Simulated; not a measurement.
# How the band gap of rock-salt YN moves with the method

No measured value is used here.

```
level (code)           value (eV)  cell (Å³/atom)
---------------------  ----------  --------------
LDA                 0.09           14.50
PBE                 0.18           14.50
rVV10               0.25           14.97
r²SCAN+rVV10        0.54           14.57
r²SCAN0             2.02           14.50
```

Computed values are for a static lattice. Levels without +SOC have no spin–orbit coupling; where heavier elements are present it shifts gaps, mostly down, and can invert bands.  rVV10, r²SCAN+rVV10: the gap is read on the k mesh or supercell of the run alone and can be too large. Values are at one fixed published cell, taken from a first-principles study; rVV10 at the level's own equilibrium cell; r²SCAN+rVV10 at the level's own equilibrium cell. Cutoffs and k meshes differ between the levels. The program's density-functional and Hartree–Fock values are scalar-relativistic unless marked +SOC, with PAW data made under PBE.

The program is a first-principles code.
